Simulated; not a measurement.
The input, for the program:

```yaml
crystal:
  periodic: [false, false, false]
  atoms:
    - {symbol: N, position_ang: [0.000000, 0.000000, 0.000000]}
    - {symbol: H, position_ang: [0.000000, 0.000000, 1.036583]}
basis:
  gaussian: {orbitals: "6-31++G**"}
total_charge: -1
magnetization: {spin_polarized: true, initial_magnetization: 1}
correlation: {method: ccsdt, electrons: valence}
```

```sh
$ dft run in.yaml --threads 1 --pin off --events-out ev --progress --plain --max-ram 2393MiB
```

Task: Roughly how long does this take on 1 thread of Arm Neoverse V2, shared host, and how much host memory?

Result: 2.3 s wall and 0.13 GiB.

```
384 factors; integrals over basis functions are off by at most 1.1e-7 eV
mean field evaluation 1: about -1492.4816 eV, gradient 1.6e1 eV
mean field evaluation 2: about -1492.4817 eV, gradient 1.6e1 eV
mean field evaluation 4: about -1494.1282 eV, gradient 1.5e0 eV
mean field evaluation 8: about -1494.1560 eV, gradient 4.4e-2 eV
mean field evaluation 16: about -1494.1520 eV, gradient 4.5e-1 eV
mean field evaluation 32: about -1491.6164 eV, gradient 7.0e-3 eV
mean field evaluation 64: about -1493.5741 eV, gradient 1.2e0 eV
mean field evaluation 96: about -1489.2426 eV, gradient 5.4e0 eV
mean field evaluation 128: about -1494.1455 eV, gradient 5.7e-1 eV
mean field evaluation 160: about -1480.7254 eV, gradient 1.9e1 eV
...
a density is far from that of the atoms, so the factors are made again for it
388 factors; integrals over basis functions are off by at most 1.2e-7 eV
...
mean field -1494.42622454 eV, -54.9191507935 hartree, gradient 2.9e-6 eV, S^2 1.765173; 14 other end points of the search recorded, 0 dependent functions left out
determinant -1494.42622454 eV, -54.9191507935 hartree, with singles and doubles -1497.96105102 eV, -55.0490532704 hartree
determinant -1494.15606167 eV, -54.9092224910 hartree, with singles and doubles -1498.82908958 eV, -55.0809530993 hartree
determinant -1493.59030638 eV, -54.8884313676 hartree, with singles and doubles -1497.39914581 eV, -55.0284036351 hartree
determinant -1491.61599388 eV, -54.8158767216 hartree, with singles and doubles -1495.85026696 eV, -54.9714833871 hartree
determinant -1494.42622454 eV, -54.9191507935 hartree, with singles and doubles -1497.96325677 eV, -55.0491343302 hartree
determinant -1494.15606167 eV, -54.9092224910 hartree, with singles and doubles -1498.83208265 eV, -55.0810630924 hartree
1 core orbitals not correlated: weight in the atoms' cores, before any rotation towards them, 1.000 or more for the frozen orbitals, at most 0.000 for the correlated occupied ones
reference -1494.15606167 eV, -54.9092224910 hartree; 4, 3 occupied and 20, 21 virtual orbitals, 388 factors
second order -4.27191442 eV of doubles, -0.00000000 eV of singles
...
cycle  13  -4.81489098 eV  change    2.5e-5 eV  update   4.8e-5
cycle  14  -4.81496609 eV  change   -7.5e-5 eV  update   2.6e-5
cycle  15  -4.81496182 eV  change    4.3e-6 eV  update   1.1e-5
cycle  16  -4.81495285 eV  change    9.0e-6 eV  update   6.9e-6
cycle  17  -4.81494583 eV  change    7.0e-6 eV  update   3.9e-6
cycle  18  -4.81494574 eV  change    9.5e-8 eV  update   2.3e-6
cycle  19  -4.81494562 eV  change    1.2e-7 eV  update   1.6e-6
cycle  20  -4.81494587 eV  change   -2.5e-7 eV  update   9.6e-7
cycle  21  -4.81494649 eV  change   -6.2e-7 eV  update   5.0e-7
cycle  22  -4.81494689 eV  change   -4.0e-7 eV  update   2.7e-7
Total energy: -1498.97100855 eV, -55.0861685253 hartree
```
